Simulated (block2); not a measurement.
# ClF (chlorine monofluoride) at DMRG/ANO-RCC-MB

What is the vertical singlet–triplet gap of ClF (chlorine monofluoride) at DMRG/ANO-RCC-MB? Input form: a Python script.

The results are computed with block2 0.5.4.

3 further runs of the same task are left out: 3 set aside as unsound or not needed.

**1. Starting point**

ClF: 2 atoms, total charge 0, spin state singlet. As SMILES, `FCl`. The shape is that of a PBE0-D4/def2-TZVP optimisation.

Bond lengths: F1–Cl2 1.620 Å.

**2. A single-point energy at DMRG/ANO-RCC-MB**

run_dmrg.py reads:

```python
import numpy as np
from pyscf import cc, dft, gto, mp, scf
from pyblock2._pyscf.ao2mo import integrals as itg
from pyblock2.driver.core import DMRGDriver, SymmetryTypes
from scipy.stats import linregress

geom = [
    ("F", (-0.000000, -0.000000, 0.031290)),
    ("Cl", (0.000000, 0.000000, 1.650960)),
]
mol = gto.M(
    atom=geom,
    basis="ano-rcc-mb",
    spin=0,
    verbose=4,
    max_memory=2000,
)
print("nao = %d" % (mol.nao))
mf = scf.UHF(mol)
mf.conv_tol = 1e-10
mf.max_cycle = 200
mf.kernel()
if not mf.converged:
    mf = mf.newton().run(mf.mo_coeff, mf.mo_occ)
# make sure the determinant is stable
for _ in range(5):
    mo, _, ok, _ = mf.stability(return_status=True)
    if ok:
        break
    mf.kernel(mf.make_rdm1(mo, mf.mo_occ))
print(f"E(HF) = {mf.e_tot:.10f}")
print(f"reference S^2 = {mf.spin_square()[0]:.4f}")
# MP2, CCSD and CCSD(T) with the same frozen core
ref = mf
pt = mp.MP2(ref, frozen=6).run()
mycc = cc.CCSD(ref, frozen=6)
mycc.max_cycle = 150
mycc.kernel()
print(f"MP2 total energy = {pt.e_tot:.10f}")
if mycc.converged:
    print(f"CCSD total energy = {mycc.e_tot:.10f}")
    print("E(CCSD(T)) = %.10f" % (mycc.e_tot + mycc.ccsd_t()))
# a few density functionals on the same geometry and basis
ks = dft.UKS(mol, xc="hse06").set(conv_tol=1e-9, verbose=3).run(mf.make_rdm1())
if ks.converged:
    print(f"E(HSE06) = {ks.e_tot:.8f}")
ks = dft.UKS(mol, xc="wb97x").set(conv_tol=1e-9, verbose=3).run(mf.make_rdm1())
if ks.converged:
    print(f"E(wB97X) = {ks.e_tot:.8f}")
ks = dft.UKS(mol, xc="pbe").set(conv_tol=1e-9, verbose=3).run(mf.make_rdm1())
if ks.converged:
    print("E(PBE) = %.8f" % (ks.e_tot))
ks = dft.UKS(mol, xc="m062x").set(conv_tol=1e-9, verbose=3).run(mf.make_rdm1())
if ks.converged:
    print(f"E(M06-2X) = {ks.e_tot:.8f}")
ncas, n_elec, spin, ecore, h1e, g2e, orb_sym = itg.get_uhf_integrals(mf, ncore=6, ncas=8, pg_symm=False, g2e_symm=8)
driver = DMRGDriver(scratch="./tmp", symm_type=SymmetryTypes.SZ, stack_mem=1500 << 20, n_threads=1)
driver.initialize_system(n_sites=ncas, n_elec=n_elec, spin=spin, orb_sym=orb_sym)
mpo = driver.get_qc_mpo(h1e=h1e, g2e=g2e, ecore=ecore, iprint=1)
ket = driver.get_random_mps(tag="GS", bond_dim=75, nroots=1)
bond_dims = [75] * 4 + [150] * 3
noises = [0.0001] * 4 + [1e-05] * 3 + [0]
thrds = [1e-07] * 7
e = driver.dmrg(mpo, ket, n_sweeps=13, tol=1e-06, bond_dims=bond_dims, noises=noises, thrds=thrds, iprint=1)
ms, dws, es = driver.get_dmrg_results()
print("discarded weight = %.3e" % (dws[-1]))
print("final energy = %.10f" % (e))
dm1 = driver.get_1pdm(ket)
print("occupation numbers =", np.round(np.concatenate([np.linalg.eigvalsh(x)[::-1] for x in dm1]), 5).tolist())
print("orbital entropies =", np.round(driver.get_orbital_entropies(ket, orb_type=1), 4).tolist())
print("largest bipartite entropy = %.4f" % (max(driver.get_bipartite_entanglement(ket))))
# extrapolation to zero discarded weight
ket = driver.adjust_mps(ket, dot=2)[0]
back = [90, 75, 60, 45]
driver.dmrg(mpo, ket, n_sweeps=4 * len(back), tol=0, bond_dims=[m for m in back for _ in range(4)], noises=[0] * (4 * len(back)), thrds=[1e-9] * (4 * len(back)), iprint=1)
ms, dws, es = driver.get_dmrg_results()
ms, dws, es = ms[3::4], dws[3::4], np.array(es)[3::4, 0]
fit = linregress(dws, es)
print("M values =", np.round(ms, 1).tolist())
print("DW(M) =", np.round(dws, 12).tolist())
print("energies at each M =", np.round(es, 9).tolist())
print(f"E(DW -> 0) = {fit.intercept:.8f}")
print("extrapolation error = %.3e" % (abs(fit.intercept - es.min()) / 5))
```

Command:

```sh
$ python run_dmrg.py
```

Standard output:

```text
[INPUT] verbose = 4
[INPUT] num. atoms = 2
[INPUT] num. electrons = 26
[INPUT] charge = 0
[INPUT] spin (= nelec alpha-beta = 2S) = 0
[INPUT] symmetry False subgroup None
[INPUT] Mole.unit = angstrom
[INPUT] Symbol           X                Y                Z      unit          X                Y                Z       unit  Magmom
[INPUT]  1 F      0.000000000000   0.000000000000   0.031290000000 AA    0.000000000000   0.000000000000   0.059129530438 Bohr   0.0
[INPUT]  2 Cl     0.000000000000   0.000000000000   1.650960000000 AA    0.000000000000   0.000000000000   3.119862242612 Bohr   0.0

nuclear repulsion = 49.9880304449425
number of shells = 4
number of NR pGTOs = 94
number of NR cGTOs = 14
basis = ano-rcc-mb
ecp = {}
CPU time:         0.77
nao = 14

[... 47 lines left out ...]
converged SCF energy = -558.403180314908  <S^2> = 1.2434498e-14  2S+1 = 1
[... 37 lines left out ...]
UCCSD converged
[... 2 lines left out ...]
CCSD total energy = -558.4440329125
[... 22 lines left out ...]
converged SCF energy = -559.510739067091  <S^2> = 3.5527137e-15  2S+1 = 1
[... 21 lines left out ...]
converged SCF energy = -559.495788095226  <S^2> = 3.5527137e-15  2S+1 = 1
[... 1 line left out ...]
integral symmetrize error =  0.0
integral cutoff error =  0.0
[... 41 lines left out ...]
final energy = -558.4440328480
[... 37 lines left out ...]
Sweep =   11 | Direction = backward | Bond dimension =   60 | Noise =  0.00e+00 | Dav threshold =  1.00e-09
Time elapsed =      0.424 | E =    -558.4440329153 | DE = 0.00e+00 | DW = 1.20284e-20

Sweep =   12 | Direction =  forward | Bond dimension =   45 | Noise =  0.00e+00 | Dav threshold =  1.00e-09
Time elapsed =      0.458 | E =    -558.4440329153 | DE = -2.13e-14 | DW = 2.28362e-21

Sweep =   13 | Direction = backward | Bond dimension =   45 | Noise =  0.00e+00 | Dav threshold =  1.00e-09
Time elapsed =      0.491 | E =    -558.4440329153 | DE = 1.42e-14 | DW = 1.39457e-20

Sweep =   14 | Direction =  forward | Bond dimension =   45 | Noise =  0.00e+00 | Dav threshold =  1.00e-09
Time elapsed =      0.527 | E =    -558.4440329153 | DE = 7.11e-15 | DW = 1.87322e-21

Sweep =   15 | Direction = backward | Bond dimension =   45 | Noise =  0.00e+00 | Dav threshold =  1.00e-09
Time elapsed =      0.561 | E =    -558.4440329153 | DE = -1.42e-14 | DW = 1.24875e-20

M values = [90, 75, 60, 45]
DW(M) = [0.0, 0.0, 0.0, 0.0]
energies at each M = [-558.444032915, -558.444032915, -558.444032915, -558.444032915]
E(DW -> 0) = -558.44403292
extrapolation error = 0.000e+00
```

Run time: 7.2 s. Hardware: 1 thread of Arm Neoverse V2, shared host; peak memory 0.28 GiB.

**3. The triplet: the energy at DMRG/ANO-RCC-MB**

block2_dmrg.py reads:

```python
import numpy as np
from pyscf import dft, gto, scf
from pyblock2._pyscf.ao2mo import integrals as itg
from pyblock2.driver.core import DMRGDriver, SymmetryTypes
from scipy.stats import linregress

mol = gto.M(atom="""
F
Cl 1 1.61967
""", basis="ano-rcc-mb", charge=0, spin=2, verbose=4)
print("basis functions         : %d" % (mol.nao))
mf = scf.UHF(mol)
mf.conv_tol = 1e-10
mf.max_cycle = 200
mf.kernel()
if not mf.converged:
    mf = mf.newton().run(mf.mo_coeff, mf.mo_occ)
# follow internal instabilities down to a minimum
for _ in range(5):
    mo, _, ok, _ = mf.stability(return_status=True)
    if ok:
        break
    mf.kernel(mf.make_rdm1(mo, mf.mo_occ))
print(f"E(HF)                   : {mf.e_tot:.10f}")
print("<S^2> of the reference  : %.4f" % (mf.spin_square()[0]))
# a few density functionals on the same geometry and basis
ks = dft.UKS(mol, xc="hse06").set(conv_tol=1e-9, verbose=3).run(mf.make_rdm1())
if ks.converged:
    print("E(HSE06)                : %.8f" % (ks.e_tot))
ks = dft.UKS(mol, xc="wb97x").set(conv_tol=1e-9, verbose=3).run(mf.make_rdm1())
if ks.converged:
    print("E(wB97X)                : %.8f" % (ks.e_tot))
ks = dft.UKS(mol, xc="pbe").set(conv_tol=1e-9, verbose=3).run(mf.make_rdm1())
if ks.converged:
    print(f"E(PBE)                  : {ks.e_tot:.8f}")
ks = dft.UKS(mol, xc="m062x").set(conv_tol=1e-9, verbose=3).run(mf.make_rdm1())
if ks.converged:
    print("E(M06-2X)               : %.8f" % (ks.e_tot))
ncas, n_elec, spin, ecore, h1e, g2e, orb_sym = itg.get_uhf_integrals(mf, ncore=6, ncas=8, pg_symm=False, g2e_symm=8)
dmrg = DMRGDriver(scratch="./tmp", symm_type=SymmetryTypes.SZ, stack_mem=1500 << 20, n_threads=1)
dmrg.initialize_system(n_sites=ncas, n_elec=n_elec, spin=spin, orb_sym=orb_sym)
mpo = dmrg.get_qc_mpo(h1e=h1e, g2e=g2e, ecore=ecore, iprint=1)
psi = dmrg.get_random_mps(tag="GS", bond_dim=112, nroots=1)
bond_dims = [112] * 3 + [150] * 3
noises = [0.0001] * 3 + [1e-05] * 3 + [0]
thrds = [1e-07] * 6
e = dmrg.dmrg(mpo, psi, n_sweeps=12, tol=1e-07, bond_dims=bond_dims, noises=noises, thrds=thrds, iprint=2)
ms, dws, es = dmrg.get_dmrg_results()
print("max discarded weight    : %.3e" % (dws[-1]))
print("total energy            : %.10f" % (e))
# reverse schedule: lower the bond dimension without noise and extrapolate in the discarded weight
psi = dmrg.adjust_mps(psi, dot=2)[0]
back = [90, 75, 60, 45]
dmrg.dmrg(mpo, psi, n_sweeps=4 * len(back), tol=0, bond_dims=[m for m in back for _ in range(4)], noises=[0] * (4 * len(back)), thrds=[1e-9] * (4 * len(back)), iprint=1)
ms, dws, es = dmrg.get_dmrg_results()
ms, dws, es = ms[3::4], dws[3::4], np.array(es)[3::4, 0]
fit = linregress(dws, es)
print("bond dimensions         :", np.round(ms, 1).tolist())
print("DW(M)                   :", np.round(dws, 12).tolist())
print("energies at each M      :", np.round(es, 9).tolist())
print("E(DW -> 0)              : %.8f" % (fit.intercept))
print("error estimate          : %.3e" % (abs(fit.intercept - es.min()) / 5))
```

Command:

```sh
$ python block2_dmrg.py
```

Standard output:

```text
[INPUT] verbose = 4
[INPUT] num. atoms = 2
[INPUT] num. electrons = 26
[INPUT] charge = 0
[INPUT] spin (= nelec alpha-beta = 2S) = 2
[INPUT] symmetry False subgroup None
[INPUT] Mole.unit = angstrom
[INPUT] Symbol           X                Y                Z      unit          X                Y                Z       unit  Magmom
[INPUT]  1 F      0.000000000000   0.000000000000   0.000000000000 AA    0.000000000000   0.000000000000   0.000000000000 Bohr   0.0
[INPUT]  2 Cl     1.619670000000   0.000000000000   0.000000000000 AA    3.060732712174   0.000000000000   0.000000000000 Bohr   0.0

nuclear repulsion = 49.9880304449425
number of shells = 4
number of NR pGTOs = 94
number of NR cGTOs = 14
basis = ano-rcc-mb
ecp = {}
CPU time:         0.75
basis functions         : 14

[... 114 lines left out ...]
 --> Site =    5-   6 .. Mmps =   12 Ndav =   1 E =   -558.2952048298 Error = 9.85e-22 FLOPS = 7.04e+07 Tdav = 0.00 T = 0.00
[... 30 lines left out ...]
 --> Site =    4-   5 .. Mmps =   13 Ndav =   1 E =   -558.2952048298 Error = 0.00e+00 FLOPS = 8.00e+07 Tdav = 0.00 T = 0.01
[... 30 lines left out ...]
 --> Site =    3-   4 .. Mmps =   11 Ndav =   1 E =   -558.2952048298 Error = 0.00e+00 FLOPS = 7.61e+07 Tdav = 0.00 T = 0.01
[... 30 lines left out ...]
 --> Site =    2-   3 .. Mmps =    5 Ndav =   2 E =   -558.2952050866 Error = 1.06e-22 FLOPS = 1.16e+08 Tdav = 0.00 T = 0.00
[... 14 lines left out ...]
 <-- Site =    5-   6 .. Mmps =    4 Ndav =   1 E =   -558.2952050866 Error = 0.00e+00 FLOPS = 2.78e+07 Tdav = 0.00 T = 0.00
 <-- Site =    4-   5 .. Mmps =    6 Ndav =   1 E =   -558.2952050866 Error = 0.00e+00 FLOPS = 5.68e+07 Tdav = 0.00 T = 0.01
 <-- Site =    3-   4 .. Mmps =    7 Ndav =   1 E =   -558.2952050866 Error = 7.87e-26 FLOPS = 6.65e+07 Tdav = 0.00 T = 0.01
 <-- Site =    2-   3 .. Mmps =    7 Ndav =   1 E =   -558.2952050866 Error = 1.41e-23 FLOPS = 6.26e+07 Tdav = 0.00 T = 0.00
 <-- Site =    1-   2 .. Mmps =    6 Ndav =   1 E =   -558.2952050866 Error = 1.30e-28 FLOPS = 3.39e+07 Tdav = 0.00 T = 0.00
 <-- Site =    0-   1 .. Mmps =    3 Ndav =   1 E =   -558.2952050866 Error = 7.69e-21 FLOPS = 9.10e+06 Tdav = 0.00 T = 0.00
[... 9 lines left out ...]
total energy            : -558.2952050866
[... 34 lines left out ...]
Sweep =   11 | Direction = backward | Bond dimension =   60 | Noise =  0.00e+00 | Dav threshold =  1.00e-09
Time elapsed =      0.334 | E =    -558.2952051033 | DE = 0.00e+00 | DW = 1.90582e-21

Sweep =   12 | Direction =  forward | Bond dimension =   45 | Noise =  0.00e+00 | Dav threshold =  1.00e-09
Time elapsed =      0.361 | E =    -558.2952051033 | DE = 7.11e-15 | DW = 6.06099e-25

Sweep =   13 | Direction = backward | Bond dimension =   45 | Noise =  0.00e+00 | Dav threshold =  1.00e-09
Time elapsed =      0.388 | E =    -558.2952051033 | DE = -1.42e-14 | DW = 9.15337e-23

Sweep =   14 | Direction =  forward | Bond dimension =   45 | Noise =  0.00e+00 | Dav threshold =  1.00e-09
Time elapsed =      0.417 | E =    -558.2952051033 | DE = 0.00e+00 | DW = 2.45551e-23

Sweep =   15 | Direction = backward | Bond dimension =   45 | Noise =  0.00e+00 | Dav threshold =  1.00e-09
Time elapsed =      0.445 | E =    -558.2952051033 | DE = 0.00e+00 | DW = 3.68738e-21

bond dimensions         : [90, 75, 60, 45]
DW(M)                   : [0.0, 0.0, 0.0, 0.0]
energies at each M      : [-558.295205103, -558.295205103, -558.295205103, -558.295205103]
E(DW -> 0)              : -558.29520510
error estimate          : 2.274e-14
```

Wall time 8.1 s (1 thread of Arm Neoverse V2, shared host); peak memory 0.28 GiB.

**4. Results**

Level: DMRG/ANO-RCC-MB, 6 core orbitals frozen.

| quantity | value |
| --- | --- |
| run 1, DMRG/ANO-RCC-MB: total energy | -558.44403 Eh |
| triplet: total energy | -558.29521 Eh |
| vertical energy of the triplet above the singlet | 4.050 eV |

At this shape the triplet lies 4.05 eV (93 kcal/mol) above the singlet. In a minimal basis such a difference can be off by several eV, whatever the method. The basis (run 1, DMRG/ANO-RCC-MB) was made for a relativistic Hamiltonian, but the run is non-relativistic. The basis (triplet) was made for a relativistic Hamiltonian, but the run is non-relativistic.
